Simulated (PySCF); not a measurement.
HLi, charge +1, doublet, at the geometry of the source list (a state made from the parent by changing its charge; the spin is typed, not shown lowest).

Input for PySCF:
```python
from pyscf import gto, scf, dft

mol = gto.Mole()
mol.atom = '''
    Li    0.00000000    0.00000000    0.82000000
    H     0.00000000    0.00000000   -0.82000000
'''
mol.basis = '6-311g**'
mol.charge = 1
mol.spin = 1
mol.verbose = 4
mol.build()

mf = dft.UKS(mol)
mf.xc = 'm06'
mf.kernel()
```

Task: Predict the number of basis functions from M06/6-311G** (PySCF).

Result: 24

Task: What <S^2> does M06/6-311G** give?

Result: 0.750

Task: What HOMO energy does M06/6-311G** give?

Result: -17.25 eV

Task: What is the computed nuclear repulsion energy (M06/6-311G**)?

Result: 0.9680 Eh

Task: Give the total energy at the level M06/6-311G**.

Result: -7.7827 Eh

Task: What Mulliken (on the basis functions themselves) charges in atom order does M06/6-311G** give?

Result: Li1 0.84, H2 0.16

These values belong to the state on which the SCF converged, which isn't shown to be the lowest.
